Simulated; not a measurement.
Input for the program: U-CCSD(T)/cc-pVTZ on HF, a point of a bond scan (R = 2.126 Å).

Input:
```yaml
crystal:
  periodic: [false, false, false]
  atoms:
    - {symbol: F, position_ang: [-0.00000000, -0.00000000, -0.09245145]}
    - {symbol: H, position_ang: [0.00000000, 0.00000000, 2.03393190]}
basis:
  gaussian:
    orbitals: cc-pVTZ
correlation: {method: ccsd_t, electrons: outside_noble_gas}
scf: {omitted_lower_state_checks: [cluster_reference]}
magnetization: {spin_polarized: true, initial_magnetization: 0}
```

Task: What total energy does the run end on?

Result: -100.1305 hartree (reference determinant -99.9068, T1 diagnostic 0.037). Its determinant has ⟨S²⟩ = 0.96, a mixture of spin states.
